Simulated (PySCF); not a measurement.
Lewis adducts of Al(Cl)3. Isolated molecules, 0 K electronic values unless said otherwise. One relaxed conformer stands for each flexible species; it need not be the lowest. Strings in code marks are SMILES.

Delta-SCF ions had no search for a lower state. 

A: free base NH3
B: free Lewis acid (`[Cl][Al]([Cl])[Cl]`)
C: adduct with N(CH3)3
D: free base CH3OH (`CO`)
E: adduct with CH3CN ([Al(Cl)3(CH3CN)])
F: free base CH3CN (`CC#N`)

Task: Order them by HOMO–LUMO gap (lowest first) at the level TPSSh-D3(BJ)/def2-TZVP // PBE0-D3(BJ)/def2-SVP (PySCF).

Result: E (5.43 eV), B (7.00 eV), A (7.56 eV), D (7.78 eV), C (7.84 eV), F (9.01 eV)
